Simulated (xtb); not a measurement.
Here is a job for xtb: the 2-propyl cation at a fixed, unrelaxed geometry, set as a triplet. This is an excited state, since the cation's ground state is a closed-shell singlet.
```
$ xtb mol.xyz --gfn 0 --chrg 1 --uhf 2 --json

# file mol.xyz
10

C      1.27144005     0.26136444     0.15051071
C      0.04225942    -0.44571636    -0.26565083
C     -1.30306849     0.06200839     0.07544610
H      2.10200493    -0.43469672     0.27126823
H      1.11603368     0.79614777     1.08683579
H      1.58638881     1.00146502    -0.59840502
H      0.12451508    -1.23313208    -0.99557949
H     -2.02226671    -0.75405806     0.15101738
H     -1.68419844     0.74820840    -0.69376511
H     -1.28626321     0.61012687     1.01679233
```

Problem. What does this run give for the total energy, partial charges in atom order?

Solution. 
The total energy comes out as -8.328947 Ha. The partial charges in atom order is C1 -0.35, C2 -0.02, C3 -0.35, H4 0.25, H5 0.24, H6 0.25, H7 0.22, H8 0.25, H9 0.25, H10 0.24.
